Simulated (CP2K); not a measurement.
**CH7BSi (SMILES CB[SiH3]): B3LYP/6-31G(d) (spherical functions)**

What is the energy change on altering one bond length of CH7BSi at B3LYP/6-31G* (spherical functions)? 

The results are computed with CP2K 2026.2.

4 further runs of the same task are left out: 4 set aside as unsound or not needed.

## 1. Starting point

The species is CH7BSi (10 atoms), meant as a singlet with charge 0. As SMILES, `CB[SiH3]`. The shape is that of a PBE0-D4/def2-TZVP optimisation.

Bond lengths: C1–B2 1.550 Å, B2–Si3 2.018 Å, C1–H4 1.106 Å, C1–H5 1.092 Å, C1–H6 1.091 Å, B2–H7 1.201 Å, Si3–H8 1.491 Å, Si3–H9 1.491 Å, Si3–H10 1.494 Å. Some angles: C1–B2–Si3 124.4°, C1–B2–H7 118.6°, Si3–B2–H7 117.0°, B2–C1–H4 102.7°, B2–C1–H5 114.9°, B2–C1–H6 116.1°, B2–Si3–H8 111.7°, B2–Si3–H9 114.0°, B2–Si3–H10 107.9°, H4–C1–H5 105.3°.

## 2. A single-point energy at B3LYP/6-31G(d) (spherical functions)

The input, gas.inp:

```
&GLOBAL
    PROJECT_NAME gas
    RUN_TYPE ENERGY
    PRINT_LEVEL MEDIUM
&END GLOBAL
&FORCE_EVAL
    METHOD QS
    &DFT
        BASIS_SET_FILE_NAME ./6_31gs.basis
        POTENTIAL_FILE_NAME POTENTIAL
        CHARGE 0
        MULTIPLICITY 1
        &QS
            METHOD GAPW
            EPS_DEFAULT 1.0E-10
        &END QS
        &MGRID
            CUTOFF 280
            REL_CUTOFF 50
            NGRIDS 4
        &END MGRID
        &POISSON
            PERIODIC NONE
            POISSON_SOLVER MULTIPOLE
        &END POISSON
        &SCF
            SCF_GUESS ATOMIC
            EPS_SCF 1.0E-06
            MAX_SCF 40
            &OT ON
                MINIMIZER DIIS
                PRECONDITIONER FULL_ALL
            &END OT
            &OUTER_SCF
                EPS_SCF 1.0E-06
                MAX_SCF 10
            &END OUTER_SCF
        &END SCF
        &XC
            &XC_FUNCTIONAL
                &HYB_GGA_XC_B3LYP
                &END HYB_GGA_XC_B3LYP
            &END XC_FUNCTIONAL
            &HF
                FRACTION 0.2
                &SCREENING
                    EPS_SCHWARZ 1.0E-10
                    SCREEN_ON_INITIAL_P F
                &END SCREENING
                &INTERACTION_POTENTIAL
                    POTENTIAL_TYPE COULOMB
                &END INTERACTION_POTENTIAL
                &MEMORY
                    MAX_MEMORY 1050
                &END MEMORY
            &END HF
        &END XC
        &PRINT
            &MOMENTS
                PERIODIC F
                REFERENCE COM
                MAX_MOMENT 1
            &END MOMENTS
            &MO_CUBES
                NLUMO 5
                NHOMO -1
                WRITE_CUBE F
            &END MO_CUBES
            &LOWDIN ON
            &END LOWDIN
            &HIRSHFELD OFF
            &END HIRSHFELD
        &END PRINT
    &END DFT
    &SUBSYS
        &CELL
            ABC [angstrom] 11.4 11.1 11
            PERIODIC NONE
        &END CELL
        &COORD
            SCALED T
            C    0.38547807   0.61675225   0.42923636
            B    0.49073246   0.52894144   0.41896364
            Si   0.56986404   0.44935586   0.56211818
            H    0.30911842   0.55661712   0.41657273
            H    0.37933772   0.68316667   0.35622727
            H    0.37313596   0.65991441   0.51744545
            H    0.52624123   0.50295045   0.31952727
            H    0.58215351   0.31683333   0.54400000
            H    0.50940789   0.46997748   0.68047273
            H    0.69088158   0.50001351   0.57252727
        &END COORD
        &KIND C
            BASIS_SET 6-31Gs
            POTENTIAL ALL
            LEBEDEV_GRID 194
            RADIAL_GRID 100
        &END KIND
        &KIND B
            BASIS_SET 6-31Gs
            POTENTIAL ALL
            LEBEDEV_GRID 194
            RADIAL_GRID 100
        &END KIND
        &KIND Si
            BASIS_SET 6-31Gs
            POTENTIAL ALL
            LEBEDEV_GRID 194
            RADIAL_GRID 100
        &END KIND
        &KIND H
            BASIS_SET 6-31Gs
            POTENTIAL ALL
            LEBEDEV_GRID 194
            RADIAL_GRID 100
        &END KIND
    &END SUBSYS
&END FORCE_EVAL
```

Launch:

```console
$ OMP_NUM_THREADS=1 cp2k.psmp -i gas.inp -o gas.out
```

What it wrote, shortened:

```text
CP2K| version string:                                       CP2K version 2026.2
[...]
 GLOBAL| Method name                                                        CP2K
[...]
 GLOBAL| Run type                                                         ENERGY
[...]
 DFT| Spin restricted Kohn-Sham (RKS) calculation                            RKS
 DFT| Multiplicity                                                             1
[...]
 DFT| Charge                                                                   0
[...]
 FUNCTIONAL| HYB_GGA_XC_B3LYP:
[...]
 QS| Method:                                                                GAPW
[...]
 QS| Density cutoff [a.u.]:                                                140.0
[...]
 QS| Relative density cutoff [a.u.]:                                        25.0
[...]
                             - Atoms:                                         10
[...]
                             - Spherical basis functions:                     60
[...]
 Number of electrons:                                                         32
[...]
     1 OT DIIS     0.15E+00    3.9     0.48998671      -329.5389696162 -3.30E+02
[...]
    10 OT DIIS     0.15E+00    1.6     0.00000065      -356.6344190719 -6.94E-10
  *** SCF run converged in    10 steps ***
[...]
  Overlap energy of the core charge distribution:               0.00000825729586
  Self energy of the core charge distribution:               -180.89880938467141
  Core Hamiltonian energy:                                   -172.12163145887408
  Hartree energy:                                              57.69096656203702
  Exchange-correlation energy:                                 -9.21828586230590
  Hartree-Fock Exchange energy:                                -6.38107637025566
[...]
                     Mulliken Population Analysis
 #  Atom  Element  Kind  Atomic population                           Net charge
       1     C        1          6.582339                             -0.582339
       2     B        2          4.874023                              0.125977
       3     Si       3         13.844482                              0.155518
       4     H        4          0.831089                              0.168911
       5     H        4          0.835229                              0.164771
       6     H        4          0.834679                              0.165321
       7     H        4          1.011718                             -0.011718
       8     H        4          1.061071                             -0.061071
       9     H        4          1.066524                             -0.066524
      10     H        4          1.058847                             -0.058847
 # Total charge                             32.000000                 -0.000000
[...]
  Dipole moment [Debye]
    X= -0.9913231E+00 Y=  0.6241195E+00 Z= -0.5351154E+00  Total=      1.2878646
[...]
 WARNING : did not converge in ot_eigensolver
 number of iterations          299  exceeded maximum
 current gradient / target gradient   1.1416705374730761E-005  /    1.0000000000000001E-005
[...]
 HOMO - LUMO gap [eV] :    5.887236
 ENERGY| Total FORCE_EVAL ( QS ) energy [hartree]           -356.634419071877062
[...]
```

Run time: 84 s. Hardware: 1 thread of Arm Neoverse V2, shared host; peak memory 0.79 GiB.

## 3. The distorted shape

The input, mol.inp:

```
&global
  project_name mol
  run_type ENERGY
  print_level MEDIUM
&end

&force_eval
  method QS
  &dft
    basis_set_file_name ./6_31gs.basis
    potential_file_name POTENTIAL
    &qs
      method GAPW
      eps_default 1.0E-10
    &end
    &mgrid
      cutoff 280
      rel_cutoff 50
      ngrids 4
    &end
    &poisson
      periodic NONE
      poisson_solver MULTIPOLE
    &end
    &scf
      scf_guess ATOMIC
      eps_scf 1.0E-07
      max_scf 100
      added_mos 3
      &diagonalization
        algorithm STANDARD
      &end
      &mixing
        method DIRECT_P_MIXING
        alpha 0.4
      &end
    &end
    &xc
      &xc_functional
        &hyb_gga_xc_b3lyp
        &end
      &end
      &hf
        fraction 0.2
        &screening
          eps_schwarz 1.0E-10
        &end
        &memory
          max_memory 1050
        &end
      &end
    &end
    ! extra output
    &print
      &moments
        periodic F
        reference COM
        max_moment 1
      &end
      &mo ON
        energies T
        occupation_numbers T
        ndigits 6
        &each
          qs_scf 0
        &end
        add_last NUMERIC
      &end
      &lowdin ON
      &end
      &hirshfeld OFF
      &end
    &end
  &end
  ! structure
  &subsys
    ! vacuum box
    &cell
      abc 11.4 11.1 11.8
      periodic NONE
    &end
    &coord
      C      4.394450     6.845950     5.559112
      B      5.594350     5.871250     5.446112
      Si     6.496450     4.987850     7.020812
      H      3.523950     6.178450     5.419812
      H      4.324450     7.583150     4.756012
      H      4.253750     7.325050     6.529412
      H      6.322984     5.351954     3.477288
      H      6.636550     3.516850     6.821512
      H      5.807250     5.216750     8.322712
      H      7.876050     5.550150     7.135312
    &end
    &kind C
      basis_set 6-31Gs
      potential ALL
      lebedev_grid 194
      radial_grid 100
    &end
    &kind B
      basis_set 6-31Gs
      potential ALL
      lebedev_grid 194
      radial_grid 100
    &end
    &kind Si
      basis_set 6-31Gs
      potential ALL
      lebedev_grid 194
      radial_grid 100
    &end
    &kind H
      basis_set 6-31Gs
      potential ALL
      lebedev_grid 194
      radial_grid 100
    &end
  &end
&end
```

Launch:

```console
$ OMP_NUM_THREADS=1 cp2k.psmp mol.inp > mol.out
```

What it wrote, shortened:

```text
CP2K| version string:                                       CP2K version 2026.2
[...]
 GLOBAL| Method name                                                        CP2K
[...]
 GLOBAL| Run type                                                         ENERGY
[...]
 DFT| Spin restricted Kohn-Sham (RKS) calculation                            RKS
 DFT| Multiplicity                                                             1
[...]
 DFT| Charge                                                                   0
[...]
 FUNCTIONAL| HYB_GGA_XC_B3LYP:
[...]
 QS| Method:                                                                GAPW
[...]
 QS| Density cutoff [a.u.]:                                                140.0
[...]
 QS| Relative density cutoff [a.u.]:                                        25.0
[...]
                             - Atoms:                                         10
[...]
                             - Spherical basis functions:                     60
[...]
 Number of electrons:                                                         32
[...]
     1 P_Mix/Diag. 0.40E+00    3.8     0.68101015      -356.6456875158 -3.57E+02
[...]
    15 DIIS/Diag.  0.27E-07    1.5     0.00000003      -356.5253719973 -5.68E-14
  *** SCF run converged in    15 steps ***
[...]
  Overlap energy of the core charge distribution:               0.00000381731595
  Self energy of the core charge distribution:               -180.89880938467141
  Core Hamiltonian energy:                                   -172.42255475401899
  Hartree energy:                                              57.99508507839816
  Exchange-correlation energy:                                 -9.10264138300642
  Hartree-Fock Exchange energy:                                -6.34556400076493
[...]
  Dipole moment [Debye]
    X= -0.1615701E+01 Y=  0.1041816E+01 Z=  0.1382612E+01  Total=      2.3680134
 ENERGY| Total FORCE_EVAL ( QS ) energy [hartree]           -356.525371997335355
[...]
```

Wall time 27 s (1 thread of Arm Neoverse V2, shared host); peak memory 0.79 GiB.

## 4. Results

At B3LYP/6-31G* (spherical functions):

| quantity | value |
| --- | --- |
| first shape: total energy | -356.63442 Eh |
| first shape: dipole moment | 1.29 D |
| first shape: HOMO energy | -7.58 eV |
| first shape: LUMO energy | -1.69 eV |
| first shape: HOMO–LUMO gap | 5.89 eV |
| distorted shape: total energy | -356.52537 Eh |
| distorted shape: dipole moment | 2.37 D |
| distorted shape: HOMO energy | -6.49 eV |
| distorted shape: LUMO energy | -2.11 eV |
| distorted shape: HOMO–LUMO gap | 4.37 eV |
| energy change with the B2–H7 bond stretched from 1.201 to 2.163 Å | 2.967 eV |

In words: With the B2–H7 bond stretched from 1.201 to 2.163 Å the energy rises by 2.97 eV (286 kJ/mol). The first shape isn't relaxed at this level, so the change isn't measured from a minimum.
